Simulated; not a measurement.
Job for the program: R-CCSD(T)/aug-cc-pVDZ on C2H6 (SMILES CC).

Input:
```yaml
crystal:
  periodic: [false, false, false]
  atoms:
    - {symbol: C, position_ang: [0.47675239, -0.54246415, 0.48546450]}
    - {symbol: C, position_ang: [-0.53375043, 0.59854196, 0.54134435]}
    - {symbol: H, position_ang: [0.24210335, -1.24153954, -0.31987256]}
    - {symbol: H, position_ang: [0.48220180, -1.10433309, 1.42064366]}
    - {symbol: H, position_ang: [1.48864873, -0.16966956, 0.31235337]}
    - {symbol: H, position_ang: [-0.55737082, 1.15637557, -0.39714148]}
    - {symbol: H, position_ang: [-0.29154465, 1.30228638, 1.33928342]}
    - {symbol: H, position_ang: [-1.54106553, 0.22406547, 0.73196965]}
basis:
  gaussian:
    orbitals: aug-cc-pVDZ
magnetization: {spin_polarized: false}
correlation: {method: ccsd_t, electrons: outside_noble_gas}
scf: {lower_state_search: off}
```

It printed:

```
WARN dft: RAYON_NUM_THREADS=1 ignored (pool sized by the plan → 1); use --threads N
Functional definition: HF
these checks for a lower state are left out or cut short: stability, starts, cluster_reference, orbital_swaps, neighbouring_geometries, increment
integrals: 0.13 GiB planned
978 factors; integrals over basis functions are off by at most 7.7e-4 eV
mean field: 0.18 GiB planned
mean field evaluation 1: about -2153.7689 eV, gradient 3.0e1 eV
mean field evaluation 2: about -2153.7689 eV, gradient 3.0e1 eV
mean field evaluation 4: about -2156.1329 eV, gradient 2.3e0 eV
mean field evaluation 8: about -2156.1558 eV, gradient 1.2e-5 eV
mean field -2156.15578208 eV, -79.2372634964 hartree, gradient 1.2e-6 eV, S^2 0.000000; 0 other end points of the search recorded, 0 dependent functions left out
2 core orbitals not correlated
reference -2156.15578208 eV, -79.2372634964 hartree; 7, 7 occupied and 91, 91 virtual orbitals, 978 factors
second order -8.52949931 eV of doubles, -0.00000000 eV of singles
coupled cluster: 0.38 GiB planned
cycle   1  -9.24791433 eV  change   -7.2e-1 eV  update   5.7e-2
cycle   2  -9.50380139 eV  change   -2.6e-1 eV  update   1.7e-2
cycle   3  -9.52716240 eV  change   -2.3e-2 eV  update   4.4e-3
cycle   4  -9.52777927 eV  change   -6.2e-4 eV  update   1.2e-3
cycle   5  -9.52783742 eV  change   -5.8e-5 eV  update   3.2e-4
cycle   6  -9.52788948 eV  change   -5.2e-5 eV  update   9.3e-5
cycle   7  -9.52791019 eV  change   -2.1e-5 eV  update   2.2e-5
cycle   8  -9.52791801 eV  change   -7.8e-6 eV  update   6.1e-6
perturbative correction -0.26386176 eV, -0.0096967407 hartree
Total energy: -2165.94756184 eV, -79.5971047656 hartree
Checks for a lower state left out: stability, starts, cluster_reference, orbital_swaps, neighbouring_geometries, increment
```

Self-consistency was reached.

Cost: very roughly 4 core-seconds.
